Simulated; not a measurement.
Results of revPBE (PAW) for chalcopyrite AgGaS2.

Input file:

Input:
```yaml
crystal:
  lattice:
    - [-2.9023970188, 2.9023970188, 5.3090362457]
    - [2.9023970188, -2.9023970188, 5.3090362457]
    - [2.9023970188, 2.9023970188, -5.3090362457]
  atoms:
    - { symbol: Ga, position: [0.5, 0.5, 0.0] }
    - { symbol: Ga, position: [0.25, 0.75, 0.5] }
    - { symbol: Ag, position: [0.0, 0.0, 0.0] }
    - { symbol: Ag, position: [0.75, 0.25, 0.5] }
    - { symbol: S, position: [0.875, 0.8362480031, 0.4612480031] }
    - { symbol: S, position: [0.1637519969, 0.625, 0.0387519969] }
    - { symbol: S, position: [0.375, 0.4137519969, 0.5387519969] }
    - { symbol: S, position: [0.5862480031, 0.125, 0.9612480031] }
basis:
  ecutwfc: 520
  ecutrho_ratio: 4
  xc_grid: 2
kpoints:
  mp_grid: { grid: [8, 8, 8] }
hamiltonian:
  xc: revpbe
  dispersion: none
  pseudopotentials: { kind: paw }
scf:
  occupations: { method: fermi_dirac, width: 0.01 }
output:
  forces: true
  stress: true
  eigenvalues: true
relax:
  f_tol: 0.004
  escape_saddle: false
  max_steps: 80
  cell: { stress_tol: 0.02, fix: [volume] }
```

Output (set-up and result lines):

```
Relaxation: its limit of steps is 80 (relax.max_steps)
Crystal: 8 atoms, lattice volume = 178.891 Å³
Basis set: ecut = 520 eV, 4819 PW (Γ), exchange–correlation on 100×100×100 points (8 copies of the dense FFT grid, shifted against one another)
Bands: 53, of which v1, the nominal top of the filled ones, is band 44 counted from 1 (43 counted from 0)
Symmetry: 8 space group operations
Space group: I-42d (ITA 122), of the structure as read, at distance tolerance 5.6e-5 Å
k-points: 59 of 512 (time reversal used)
Functional: x = revpbe(κ = 1.245, μ = 0.2195149727645171), c = pbe(β = 0.06672455060314922)
SCF iter   1: F=—  HF=-26388.887461 eV  |F-HF|=—  |Δ(HF+E_count)|=         —  Δρ=2.82e-3  dr2=1.20e-2
SCF iter   2: F=—  HF=-26388.888028 eV  |F-HF|=—  |Δ(HF+E_count)|=   5.67e-4  Δρ=1.17e-3  dr2=1.95e-3
  ...
SCF 1 converged in 8 iterations: F = -26388.888579 eV  dr2 = 4.03e-9
Crystal: 8 atoms, lattice volume = 178.891 Å³
Initial density: handed on by an earlier stage of this run
SCF 2 converged in 4 iterations: F = -26388.889290 eV  dr2 = 1.20e-7
Crystal: 8 atoms, lattice volume = 178.891 Å³
SCF 3 converged in 5 iterations: F = -26388.889349 eV  dr2 = 2.15e-9
Crystal: 8 atoms, lattice volume = 178.891 Å³
SCF iter   5: F=—  HF=-26388.889349 eV  |F-HF|=—  |Δ(HF+E_count)|=  2.15e-10  Δρ=1.67e-7  dr2=2.80e-11
SCF iter   6: F=-26388.889349 eV  HF=-26388.889349 eV  |F-HF|=1.46e-11  |Δ(HF+E_count)|=  2.18e-11  Δρ=8.15e-8  dr2=7.26e-12
SCF 4 converged in 6 iterations: F = -26388.889349 eV  dr2 = 7.26e-12
SCF converged after 6 iterations
Free energy (F): -26388.889349 eV
Internal energy: -26388.889349 eV  (E = F + TS)
E sigma→0 (E₀):  -26388.889349 eV
Fermi energy:    7.312016 eV
--- Forces (eV/Å), atoms counted from 1 ---
  atom   1  Ga     0.00000000    -0.00000000     0.00000000
  atom   2  Ga     0.00000000     0.00000000     0.00000000
  atom   3  Ag     0.00000000     0.00000000     0.00000000
  atom   4  Ag     0.00000000    -0.00000000     0.00000000
  atom   5  S      0.00052588     0.00000000    -0.00000000
  atom   6  S     -0.00000000    -0.00052588    -0.00000000
  atom   7  S     -0.00052588    -0.00000000     0.00000000
  atom   8  S     -0.00000000     0.00052588     0.00000000
--- Stress (GPa, compression-positive) ---
        1.135468      -0.000000       0.000000
        0.000000       1.135468       0.000000
        0.000000       0.000000       1.143787
  P = ⅓ Tr σ = 1.1382 GPa (11.382 kbar)
```

The cell is one volume of an energy–volume scan, off the minimum.

The PAW data were made under PBE.
